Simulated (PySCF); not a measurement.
Isomers of C6H8. The calculation used TDDFT PBE0/def2-SVPD, vertical, gas phase, core orbitals frozen in the response in PySCF. Geometries: GFN2-xTB; one conformer of each isolated species. Triplets are in the Tamm–Dancoff approximation.

Question: Rank by computed lowest singlet excitation energy, highest first.
A. `C#C[C@@H]1C[C@@H]1C`
B. `C=C/C=C/C=C`
C. `C=CC#CCC`
D. `C#C/C=C\CC`
E. `CC(=C)C#CC`

Answer: A (6.27 eV), D (5.49 eV), E (5.34 eV), C (5.16 eV), B (4.85 eV).

```
             SMILES  S1 (eV)  HOMO (eV)  α (au)  T1 (eV)  first f ≥ 0.01 (nm)    S1 mainly
C#C[C@@H]1C[C@@H]1C     6.27      -7.20    67.5     5.27                  186    H→L (65%)
         C#C/C=C\CC     5.49      -6.88    73.8     3.44                  220  H-1→L (95%)
         C=C(C)C#CC     5.34      -6.60    76.0     3.48                  220  H-1→L (98%)
           C=CC#CCC     5.16      -6.72    76.8     3.39                  225  H-1→L (98%)
        C=C/C=C/C=C     4.85      -6.27    91.4     2.49                  256    H→L (98%)
```

H and L stand for HOMO and LUMO.

- `C#C[C@@H]1C[C@@H]1C`: Löwdin shares by element: HOMO carbon 82% or more (atoms not listed hold the other 17%); LUMO hydrogen 24% or more, carbon 23% or more (atoms not listed hold the other 53%).
- `C#C/C=C\CC`: Löwdin shares by element: HOMO carbon 86% or more; LUMO carbon 79% or more (atoms not listed hold the other 21%).
- `C=C(C)C#CC`: Löwdin shares by element: HOMO carbon 84% or more (atoms not listed hold the other 16%); LUMO carbon 77% or more (atoms not listed hold the other 23%).
- `C=CC#CCC`: Löwdin shares by element: HOMO carbon 86% or more; LUMO carbon 81% or more (atoms not listed hold the other 19%).
- `C=C/C=C/C=C`: Löwdin shares by element: HOMO carbon 69% or more (atoms not listed hold the other 31%); LUMO carbon 67% or more (atoms not listed hold the other 33%).

Cost: 5 timed runs behind this (TDDFT PBE0/def2-SVPD; inputs of 14 atoms) needed 18 to 30 s of wall time each (median 25 s), on one thread of various Arm Neoverse and Intel Xeon processors (where recorded). Some hosts were shared, so the times are rough.
